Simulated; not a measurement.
# C4H10OS: ranking of conformers from a Python script

Wanted for C4H10OS: a ranking of conformers. SMILES: CC(C)S(C)=O.

All numbers are computed with an electronic-structure code, driven from Python. Level of theory: MP2/6-31G*.

## 1. The structure

The script builds its own geometries from the SMILES CC(C)S(C)=O.

The script holds or builds the structure itself.

## 2. The code

Input file conformers_c4h10os.py:

```python
"""Rank force-field conformers of C4H10OS by single points."""

import logging
import sys

import dft as az
from rdkit import Chem
from rdkit.Chem import AllChem

logging.basicConfig(stream=sys.stdout, format="%(levelname)s:%(name)s:%(message)s")
log = logging.getLogger("c4h10os")
log.setLevel(logging.INFO)

rd = Chem.AddHs(Chem.MolFromSmiles("CC(C)S(C)=O"))
ids = list(AllChem.EmbedMultipleConfs(rd, numConfs=20, randomSeed=597, pruneRmsThresh=0.4))
field = [energy for _, energy in AllChem.MMFFOptimizeMoleculeConfs(rd)]
distinct = {round(e, 2): i for i, e in zip(ids, field)}
chosen = sorted(distinct.items())[:4]
found = []
for force_field, index in chosen:
    c4h10os = az.Crystal.molecule()
    for atom, xyz in zip(rd.GetAtoms(), rd.GetConformer(index).GetPositions()):
        c4h10os = c4h10os.atom(atom.GetSymbol(), xyz.round(5).tolist())
    calc = (
        c4h10os.calculation()
        .basis(gaussian="6-31G*")
        .correlation("mp2")  # correlation on top of the mean field
    )
    found.append(calc.run().report["free_energy_ev"])
log.info("conformer   MMFF (kcal/mol)   this level (kJ/mol)")
for (force_field, index), e in zip(chosen, found):
    log.info(f"{index:9d} {force_field - chosen[0][0]:17.2f} {96.485332 * (e - min(found)):17.3f}")
```

## 3. The input behind the calls

The engine receives this input (first run):

```yaml
crystal:
  periodic: [false, false, false]
  atoms:
    - { symbol: C, position_ang: [-0.93803, 1.26192, 0.05658] }
    - { symbol: C, position_ang: [-0.46125, -0.14268, -0.29792] }
    - { symbol: C, position_ang: [-1.57902, -1.15376, -0.05003] }
    - { symbol: S, position_ang: [1.00534, -0.59838, 0.7114] }
    - { symbol: C, position_ang: [2.21468, 0.40644, -0.18638] }
    - { symbol: O, position_ang: [1.33109, -2.03398, 0.41942] }
    - { symbol: H, position_ang: [-1.17899, 1.34789, 1.12216] }
    - { symbol: H, position_ang: [-1.83727, 1.51957, -0.5135] }
    - { symbol: H, position_ang: [-0.18116, 2.01748, -0.17371] }
    - { symbol: H, position_ang: [-0.1731, -0.18774, -1.35363] }
    - { symbol: H, position_ang: [-1.26899, -2.16546, -0.33338] }
    - { symbol: H, position_ang: [-2.46592, -0.90338, -0.64199] }
    - { symbol: H, position_ang: [-1.87308, -1.17931, 1.00536] }
    - { symbol: H, position_ang: [2.1863, 0.1664, -1.25168] }
    - { symbol: H, position_ang: [2.01059, 1.46709, -0.03107] }
    - { symbol: H, position_ang: [3.20882, 0.17791, 0.20595] }
basis:
  gaussian:
    orbitals: "6-31G*"
correlation:
  method: mp2
```

## 4. Running it

Run with:

```sh
$ python conformers_c4h10os.py
```

What it wrote:

```text
INFO:c4h10os:conformer   MMFF (kcal/mol)   this level (kJ/mol)
INFO:c4h10os:        4              0.00             0.519
INFO:c4h10os:        5              0.53             0.000
INFO:c4h10os:        2              1.81             2.563
```

Wall time 9 s (1 thread of Arm Neoverse V1, shared host); peak memory 0.35 GiB.

## 5. What changed from run to run

The engine's inputs for the other runs:

Run 2, against run 1:

```diff
@@ -4,16 +4,16 @@
-    - { symbol: C, position_ang: [-0.93803, 1.26192, 0.05658] }
-    - { symbol: C, position_ang: [-0.46125, -0.14268, -0.29792] }
-    - { symbol: C, position_ang: [-1.57902, -1.15376, -0.05003] }
-    - { symbol: S, position_ang: [1.00534, -0.59838, 0.7114] }
-    - { symbol: C, position_ang: [2.21468, 0.40644, -0.18638] }
-    - { symbol: O, position_ang: [1.33109, -2.03398, 0.41942] }
-    - { symbol: H, position_ang: [-1.17899, 1.34789, 1.12216] }
-    - { symbol: H, position_ang: [-1.83727, 1.51957, -0.5135] }
-    - { symbol: H, position_ang: [-0.18116, 2.01748, -0.17371] }
-    - { symbol: H, position_ang: [-0.1731, -0.18774, -1.35363] }
-    - { symbol: H, position_ang: [-1.26899, -2.16546, -0.33338] }
-    - { symbol: H, position_ang: [-2.46592, -0.90338, -0.64199] }
-    - { symbol: H, position_ang: [-1.87308, -1.17931, 1.00536] }
-    - { symbol: H, position_ang: [2.1863, 0.1664, -1.25168] }
-    - { symbol: H, position_ang: [2.01059, 1.46709, -0.03107] }
-    - { symbol: H, position_ang: [3.20882, 0.17791, 0.20595] }
+    - { symbol: C, position_ang: [-1.6735, -1.00447, -0.46382] }
+    - { symbol: C, position_ang: [-0.37999, -0.19427, -0.42044] }
+    - { symbol: C, position_ang: [-0.68368, 1.2814, -0.18733] }
+    - { symbol: S, position_ang: [0.70484, -0.89328, 0.88322] }
+    - { symbol: C, position_ang: [2.24137, -0.09379, 0.37066] }
+    - { symbol: O, position_ang: [0.29513, -0.31086, 2.20305] }
+    - { symbol: H, position_ang: [-2.33012, -0.64387, -1.26279] }
+    - { symbol: H, position_ang: [-1.46882, -2.06394, -0.65422] }
+    - { symbol: H, position_ang: [-2.22356, -0.93704, 0.48168] }
+    - { symbol: H, position_ang: [0.13904, -0.31912, -1.37708] }
+    - { symbol: H, position_ang: [0.2244, 1.89077, -0.19687] }
+    - { symbol: H, position_ang: [-1.18462, 1.44555, 0.77304] }
+    - { symbol: H, position_ang: [-1.34084, 1.66626, -0.97489] }
+    - { symbol: H, position_ang: [2.47082, -0.36347, -0.66269] }
+    - { symbol: H, position_ang: [3.04598, -0.44997, 1.01884] }
+    - { symbol: H, position_ang: [2.16355, 0.99009, 0.46967] }
```

Run 3, against run 1:

```diff
@@ -4,16 +4,16 @@
-    - { symbol: C, position_ang: [-0.93803, 1.26192, 0.05658] }
-    - { symbol: C, position_ang: [-0.46125, -0.14268, -0.29792] }
-    - { symbol: C, position_ang: [-1.57902, -1.15376, -0.05003] }
-    - { symbol: S, position_ang: [1.00534, -0.59838, 0.7114] }
-    - { symbol: C, position_ang: [2.21468, 0.40644, -0.18638] }
-    - { symbol: O, position_ang: [1.33109, -2.03398, 0.41942] }
-    - { symbol: H, position_ang: [-1.17899, 1.34789, 1.12216] }
-    - { symbol: H, position_ang: [-1.83727, 1.51957, -0.5135] }
-    - { symbol: H, position_ang: [-0.18116, 2.01748, -0.17371] }
-    - { symbol: H, position_ang: [-0.1731, -0.18774, -1.35363] }
-    - { symbol: H, position_ang: [-1.26899, -2.16546, -0.33338] }
-    - { symbol: H, position_ang: [-2.46592, -0.90338, -0.64199] }
-    - { symbol: H, position_ang: [-1.87308, -1.17931, 1.00536] }
-    - { symbol: H, position_ang: [2.1863, 0.1664, -1.25168] }
-    - { symbol: H, position_ang: [2.01059, 1.46709, -0.03107] }
-    - { symbol: H, position_ang: [3.20882, 0.17791, 0.20595] }
+    - { symbol: C, position_ang: [-0.7011, -1.45105, -0.91578] }
+    - { symbol: C, position_ang: [-0.66335, 0.07181, -0.89255] }
+    - { symbol: C, position_ang: [-1.21291, 0.63716, 0.40993] }
+    - { symbol: S, position_ang: [1.00376, 0.70194, -1.30842] }
+    - { symbol: C, position_ang: [1.89769, 0.22005, 0.18321] }
+    - { symbol: O, position_ang: [0.935, 2.20014, -1.33516] }
+    - { symbol: H, position_ang: [-0.2985, -1.84417, -1.85565] }
+    - { symbol: H, position_ang: [-0.12484, -1.88972, -0.09533] }
+    - { symbol: H, position_ang: [-1.73203, -1.80892, -0.81983] }
+    - { symbol: H, position_ang: [-1.2999, 0.43256, -1.70968] }
+    - { symbol: H, position_ang: [-0.69005, 0.23888, 1.28496] }
+    - { symbol: H, position_ang: [-2.27096, 0.37468, 0.52005] }
+    - { symbol: H, position_ang: [-1.1379, 1.72917, 0.43809] }
+    - { symbol: H, position_ang: [2.94481, 0.50813, 0.05721] }
+    - { symbol: H, position_ang: [1.50022, 0.73978, 1.05665] }
+    - { symbol: H, position_ang: [1.85007, -0.86044, 0.32609] }
```

## 6. Run by run

From the records of these 3 runs:

```tsv
run	energy from run 2 (eV)	iterations in all	CPU time (s)
1	0.0054	12	2.8
2	0.0000	12	2.8
3	0.0266	12	2.8
```

## 7. Summary of results

```
        quantity     value
   runs compared         3
          lowest     run 2
next above it by  0.005 eV
```

In words: The structures are force-field minima, not relaxed at this level. Of those tried, run 2 is lowest; run 1 lies 0.005 eV above it, too close to rank at these settings. The conformers keep their force-field geometries.
